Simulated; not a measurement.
Two structures of CH$_{3}$NOS, singlet, reached by relaxing down either side of one saddle point (PBE0-D4/def2-TZVP). Energies are electronic, without zero-point energy. Program: an electronic-structure code. Basis: def2-TZVPP and def2-QZVPP. Cores are frozen in the correlated methods. Extrapolation: Hartree–Fock as exp(−7.88 √X), correlation as X^−2.97. First:

```xyz
7
angstrom
H -0.9143 -1.5659 0.7139
N -0.3854 -0.7146 0.7879
C -0.0635 -0.0677 -0.3542
S 0.8751 1.4364 -0.0383
O -0.3606 -0.4398 -1.4582
H -0.1219 -0.3706 1.6925
H 0.9704 1.7220 -1.3436
```

Second:

```
7
angstrom
H -0.9152 -1.4128 -0.8185
N -0.3140 -0.6375 1.2182
C -0.0399 -0.0778 0.1244
S 0.8651 1.4225 -0.0823
O -0.4341 -0.6032 -1.0443
H 0.0423 -0.1373 2.0244
H 0.7958 1.4460 -1.4219
```

**Question.** Which bonds change from the first to the second?

**Answer.** CH₃NOS ([NH2][C]([O])[SH]) → CH₃NOS ([NH][C]([OH])[SH]); bonds formed: H1–O5; bonds broken: H1–N2.

**Question.** Give the saddle point's structure and its height above each. (Judge from chemistry; the value comes from the calculation.)

**Answer.** By the calculation: 48.05 kcal/mol above the first and 33.99 kcal/mol above the second (CCSD(T) at an estimated basis limit (MP2 extrapolated from triple and quadruple zeta, plus CCSD(T) − MP2 in triple zeta)).
```
7
angstrom
H -0.8172 -1.3262 -0.0946
N -0.3559 -0.6807 0.9707
C -0.0053 -0.0004 -0.0817
S 0.8996 1.4839 -0.1322
O -0.4435 -0.6108 -1.1192
H -0.1480 -0.4384 1.9274
H 0.8703 1.5725 -1.4705
```

T1 diagnostic: at most 0.018.

Labels in which every atom is bracketed show which atoms are joined, not bond orders.

For scale, one of the runs: CCSD(T)/def2-TZVPP, 177 basis functions, launched by `dft run in.yaml --threads 2 --pin off --events-out ev --progress --plain --max-ram 4352MiB`. The run took 44 s on 2 CPU threads of an Arm Neoverse V1 (shared host), with 1.7 GiB of host memory at its peak.
